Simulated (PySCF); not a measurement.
Molecule: `CC(C)(Cl)Cl`, C₃H₆Cl₂.

Bonds (- single, = double, # triple, : aromatic): C1-C2 1.513 Å, C2-C3 1.513 Å, C2-Cl4 1.801 Å, C2-Cl5 1.802 Å. C1 carries H6, H7, H8; C3 carries H9, H10, H11.

Spin–spin couplings on one PBE0-D3(BJ)/def2-SVP geometry, PySCF 2.14.0 with density-fitted response routines, gas phase, non-relativistic, equivalent pairs averaged (without the spin–dipole term); isotopes $^{13}$C, $^{1}$H; basis pcJ-1.

How do the couplings (Hz) change with the functional? Times are CPU seconds on 1 thread of an Arm Neoverse V1, shared host.

## Answers


```tsv
functional	functions	$^{1}J$(C1,H6)	$^{1}J$(C1,C2)	$^{2}J$(H6,H7)	$^{2}J$(C2,H6)	$^{3}J$(C1,H9)	core-s
HF	203	166.4	74.2	-28.7	-14.5	4.7	16
LDA	203	105.1	25.7	-8.5	-1.2	3.3	16
PBE	203	126.2	35.4	-12.3	-2.7	3.7	20
KT2	203	132.9	25.9	-17.0	-3.0	3.8	21
B3LYP	203	138.2	42.2	-13.8	-3.3	3.9	19
PBE0	203	130.3	40.8	-14.4	-4.3	3.7	21
B97-2	203	124.2	40.0	-12.5	-3.7	3.6	20
BHandHLYP	203	148.4	51.6	-17.0	-5.5	4.1	23
CAM-B3LYP	203	135.6	42.5	-14.1	-3.7	3.9	30
```
